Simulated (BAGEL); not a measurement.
**HF/6-31G(d) (density fitting with qzvpp-jkfit, spherical functions) run of C3H4ClF (SMILES C/C(F)=C\Cl)**

What is the energy change on altering one bond length of C3H4ClF at HF/6-31G* (density fitting with qzvpp-jkfit, spherical functions)? 

Program for the calculation: BAGEL 1.2.2.

## 1. The system as given

C3H4ClF: 9 atoms, total charge 0, spin state singlet. SMILES: `C/C(F)=C\Cl`. The shape is that of a GFN2-xTB optimisation.

Bond lengths: C1–C2 1.488 Å, C2–F3 1.352 Å, C2–C4 1.326 Å, C4–Cl5 1.714 Å, C1–H6 1.089 Å, C1–H7 1.086 Å, C1–H8 1.089 Å, C4–H9 1.077 Å. Some angles: C1–C2–F3 114.8°, C1–C2–C4 127.8°, F3–C2–C4 117.4°, C2–C4–Cl5 121.1°, C2–C1–H6 110.3°, C2–C1–H7 109.6°, C2–C1–H8 110.3°, C2–C4–H9 123.2°, Cl5–C4–H9 115.7°, H6–C1–H7 109.3°.

## 2. The energy at HF/6-31G(d) (density fitting with qzvpp-jkfit, spherical functions)

Input file hf.json:

```json
{ "bagel": [

{
  "title": "molecule",
  "basis": "6-31gs.json",
  "df_basis": "qzvpp-jkfit",
  "angstrom": true,
  "geometry": [
    { "atom": "C", "xyz": [      -0.140970,      -1.122640,      -0.219010 ] },
    { "atom": "C", "xyz": [       0.519750,       0.191320,       0.009940 ] },
    { "atom": "F", "xyz": [       1.869600,       0.167990,      -0.067980 ] },
    { "atom": "C", "xyz": [      -0.056480,       1.355560,       0.276800 ] },
    { "atom": "Cl", "xyz": [      -1.760720,       1.494330,       0.397310 ] },
    { "atom": "H", "xyz": [      -0.712410,      -1.417110,       0.659810 ] },
    { "atom": "H", "xyz": [       0.612040,      -1.877480,      -0.426680 ] },
    { "atom": "H", "xyz": [      -0.828690,      -1.058450,      -1.060600 ] },
    { "atom": "H", "xyz": [       0.497880,       2.266470,       0.430410 ] }
  ]
},

{ "title": "hf" },

{ "title": "print", "file": "orbitals.molden", "orbitals": true }

]}
```

The basis set 6-31G* is read from a file made from the Basis Set Exchange's data (not shown).

Run with:

```console
$ BAGEL_NUM_THREADS=1 BAGEL hf.json > hf.out
```

What it wrote:

```text
* using 1 threads per process

  ===============================================================
  ===============================================================

  *** Geometry ***

  { "atom" : "C", "xyz" : [     -0.266395,     -2.121482,     -0.413869 ] },
  { "atom" : "C", "xyz" : [      0.982185,      0.361542,      0.018784 ] },
  { "atom" : "F", "xyz" : [      3.533032,      0.317455,     -0.128464 ] },
  { "atom" : "C", "xyz" : [     -0.106732,      2.561637,      0.523076 ] },
  { "atom" : "Cl", "xyz" : [     -3.327279,      2.823874,      0.750807 ] },
  { "atom" : "H", "xyz" : [     -1.346260,     -2.677950,      1.246860 ] },
  { "atom" : "H", "xyz" : [      1.156588,     -3.547923,     -0.806308 ] },
  { "atom" : "H", "xyz" : [     -1.565997,     -2.000181,     -2.004244 ] },
  { "atom" : "H", "xyz" : [      0.940857,      4.283008,      0.813357 ] },

  Number of auxiliary basis functions:      502

  Since a DF basis is specified, we compute 2- and 3-index integrals:
    o Being stored without compression. Storage requirement is 0.027 GB

  Number of basis functions:       82
  Number of electrons      :       48

    * METHOD: MOLECULE                             0.28

  *** RHF ***

  === Nuclear Repulsion ===
   211.7019076763

      * DIIS with orbital gradients will be used.

  === RHF iteration (6-31gs.json) ===
      0       -674.69451990          0.01441730           0.08
      1       -674.79008660          0.00744601           0.08
      2       -674.81424009          0.00177812           0.08
      3       -674.81615194          0.00033436           0.07
      4       -674.81623467          0.00009532           0.07
      5       -674.81624446          0.00002586           0.07
      6       -674.81624539          0.00000857           0.07
      7       -674.81624546          0.00000329           0.08
      8       -674.81624547          0.00000118           0.07
      9       -674.81624548          0.00000049           0.07
     10       -674.81624548          0.00000018           0.07
     11       -674.81624548          0.00000007           0.08
     12       -674.81624548          0.00000003           0.08
     13       -674.81624548          0.00000001           0.08
     14       -674.81624548          0.00000001           0.08
    * SCF iteration converged.

    * Permanent dipole moment:
           (    0.023328,     0.389855,     0.077330) a.u.

    * METHOD: HF                                   1.33

    * METHOD: PRINT                                0.02

  ===============================================================
```

Run time: 1.8 s. Hardware: 1 thread of Arm Neoverse V1, shared host; peak memory 0.12 GiB.

## 3. The distorted shape at the same level

Input file calc.json:

```json
{ "bagel": [

{
  "title": "molecule",
  "basis": "6-31gs.json",
  "df_basis": "qzvpp-jkfit",
  "angstrom": "true",
  "geometry": [
    { "atom": "C", "xyz": [   -0.743346,   -0.518800,   -0.052883 ] },
    { "atom": "C", "xyz": [   -0.082626,    0.795160,    0.176067 ] },
    { "atom": "F", "xyz": [    1.267224,    0.771830,    0.098147 ] },
    { "atom": "C", "xyz": [   -0.658856,    1.959400,    0.442927 ] },
    { "atom": "Cl", "xyz": [   -2.363096,    2.098170,    0.563437 ] },
    { "atom": "H", "xyz": [   -1.314786,   -0.813270,    0.825937 ] },
    { "atom": "H", "xyz": [    0.612040,   -1.877480,   -0.426680 ] },
    { "atom": "H", "xyz": [   -1.431066,   -0.454610,   -0.894473 ] },
    { "atom": "H", "xyz": [   -0.104496,    2.870310,    0.596537 ] }
  ]
},
{ "title": "hf" },
{ "title": "print", "file": "orbitals.molden", "orbitals": "true" }

]}
```

The basis set 6-31G* is read from a file made from the Basis Set Exchange's data (not shown).

Run with:

```console
$ BAGEL_NUM_THREADS=1 BAGEL calc.json > calc.out
```

What it wrote:

```text
* using 1 threads per process

  ===============================================================
  ===============================================================

  *** Geometry ***

  { "atom" : "C", "xyz" : [     -1.404720,     -0.980390,     -0.099934 ] },
  { "atom" : "C", "xyz" : [     -0.156141,      1.502635,      0.332718 ] },
  { "atom" : "F", "xyz" : [      2.394706,      1.458547,      0.185471 ] },
  { "atom" : "C", "xyz" : [     -1.245057,      3.702729,      0.837011 ] },
  { "atom" : "Cl", "xyz" : [     -4.465604,      3.964967,      1.064742 ] },
  { "atom" : "H", "xyz" : [     -2.484585,     -1.536858,      1.560795 ] },
  { "atom" : "H", "xyz" : [      1.156588,     -3.547923,     -0.806308 ] },
  { "atom" : "H", "xyz" : [     -2.704323,     -0.859088,     -1.690309 ] },
  { "atom" : "H", "xyz" : [     -0.197469,      5.424100,      1.127292 ] },

  Number of auxiliary basis functions:      502

  Since a DF basis is specified, we compute 2- and 3-index integrals:
    o Being stored without compression. Storage requirement is 0.027 GB

  Number of basis functions:       82
  Number of electrons      :       48

    * METHOD: MOLECULE                             0.30

  *** RHF ***

  === Nuclear Repulsion ===
   209.0464526658

      * DIIS with orbital gradients will be used.

  === RHF iteration (6-31gs.json) ===
      0       -674.53158691          0.01447566           0.09
      1       -674.63745174          0.00751962           0.08
      2       -674.66391952          0.00182579           0.08
      3       -674.66625365          0.00038990           0.08
      4       -674.66637554          0.00014682           0.08
      5       -674.66639596          0.00003846           0.08
      6       -674.66639814          0.00001324           0.08
      7       -674.66639832          0.00000568           0.08
      8       -674.66639834          0.00000178           0.08
      9       -674.66639835          0.00000084           0.08
     10       -674.66639835          0.00000038           0.07
     11       -674.66639835          0.00000014           0.08
     12       -674.66639835          0.00000005           0.08
     13       -674.66639835          0.00000003           0.08
     14       -674.66639835          0.00000001           0.08
    * SCF iteration converged.

    * Permanent dipole moment:
           (    0.246091,     0.091932,     0.000580) a.u.

    * METHOD: HF                                   1.37

    * METHOD: PRINT                                0.02

  ===============================================================
```

Wall time 1.8 s (1 thread of Arm Neoverse V1, shared host); peak memory 0.12 GiB.

## 4. Summary of results

Level: HF/6-31G* (density fitting with qzvpp-jkfit, spherical functions).

| quantity | value |
| --- | --- |
| first shape: total energy | -674.81625 Eh |
| first shape: dipole moment | 1.01 D |
| first shape: HOMO energy | -9.69 eV |
| first shape: LUMO energy | 4.47 eV |
| first shape: HOMO–LUMO gap | 14.16 eV |
| distorted shape: total energy | -674.66640 Eh |
| distorted shape: dipole moment | 0.67 D |
| distorted shape: HOMO energy | -9.92 eV |
| distorted shape: LUMO energy | 1.75 eV |
| distorted shape: HOMO–LUMO gap | 11.67 eV |
| energy change with the C1–H7 bond stretched from 1.086 to 1.955 Å | 4.078 eV |

With the C1–H7 bond stretched from 1.086 to 1.955 Å the energy rises by 4.08 eV (393 kJ/mol). The first shape isn't relaxed at this level, so the change isn't measured from a minimum. A restricted reference can't describe the breaking bond well at this length.
